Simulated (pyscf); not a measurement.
# Multi-bond step: HS–O–In [singlet] + hydrogen (H₂) → HS–In [singlet] + water (H₂O)

Gas phase, singlet surface, charge 0. Bonds broken: In1–O2, O2–S4, H3–H5. Bonds formed: In1–S4, O2–H3, O2–H5. Structures and frequencies: ωB97X-D3(BJ)/def2-SVP in PySCF.

Transition state (Å):

```xyz
6

In     0.1175     0.8933     1.1665
O     -1.4034    -0.4496     0.0865
H     -1.4202    -1.7584     0.8969
S     -1.1363     1.3293    -1.1256
H     -2.1172    -1.2030     0.6718
H     -0.2198     0.7114    -1.8960
```

One imaginary mode, 1375i cm⁻¹; descent along it reached the two sides named, in the forms told below.

```json
[
 {"bond": "In1–O2", "change": "breaks", "reactant side (Å)": "2.119", "saddle": "2.298", "product side": "2.7"},
 {"bond": "O2–S4", "change": "breaks", "reactant side (Å)": "1.659", "saddle": "2.169", "product side": "3.1"},
 {"bond": "H3–H5", "change": "breaks", "reactant side (Å)": "0.763", "saddle": "0.919", "product side": "1.550"},
 {"bond": "In1–S4", "change": "forms", "reactant side (Å)": "2.9", "saddle": "2.6", "product side": "2.570"},
 {"bond": "O2–H3", "change": "forms", "reactant side (Å)": "3.0", "saddle": "1.539", "product side": "0.966"},
 {"bond": "O2–H5", "change": "forms", "reactant side (Å)": "2.293", "saddle": "1.191", "product side": "0.980"}
]
```

Electronic energies relative to the separated reactants (kJ/mol):

```
level                   barrier  reaction energy  reverse barrier
----------------------  -------  ---------------  ---------------
ωB97X-D3(BJ)/def2-TZVP    249.5           -167.1            416.6
PBE/def2-TZVP             174.6           -146.7            321.3
r²SCAN/def2-TZVP          194.8           -150.3            345.1
B3LYP-D3(BJ)/def2-TZVP    208.6           -155.6            364.2
PBE0-D3(BJ)/def2-TZVP     211.8           -166.9            378.7
M06-2X/def2-TZVP          252.2           -157.2            409.4
ωB97M-D3(BJ)/def2-TZVP    240.2           -164.5            404.7
HF/def2-TZVP              334.6           -199.3            533.8
```

With ωB97M-D3(BJ)/def2-TZVP energies and thermal terms (ideal gas, 1 atm, RRHO with modes under 100 cm⁻¹ raised to 100, one conformer, R ln 2 for chiral ones without a mode under 150 cm⁻¹), in kJ/mol:

```tsv
T (K)	ΔH‡	ΔG‡	ΔH	ΔG
298	236.5	267.8	-146.3	-155.4
600	236.3	299.7	-149.6	-163.4
900	237.2	331.2	-153.4	-169.4
1200	238.6	362.3	-157.0	-174.2
```

On the reactant side the descent ends in an adduct with a In–S contact, 5.2 kJ/mol under the separated species and 254.8 kJ/mol under the saddle at ωB97X-D3(BJ)/def2-TZVP. On the product side the descent ends in a bound adduct, 46.4 kJ/mol under the separated species and 463.0 kJ/mol under the saddle at ωB97X-D3(BJ)/def2-TZVP. What is counted as formed (In–S) is already present as a longer contact within HS–O–In itself, before H₂ comes near. This saddle turned up in a search for another step; its sides and bond changes are read from the two ends of the descent. HS–O–In [singlet] is closed by a dative In–S contact. HS–O–In [singlet] lies 39.8 kJ/mol over its isomer HO–In=S (electronic energy, ωB97M-D3(BJ)/def2-TZVP). One saddle was located; it need not be the lowest between these sides. Elements past Kr carry the def2 core potentials, without spin-orbit coupling.
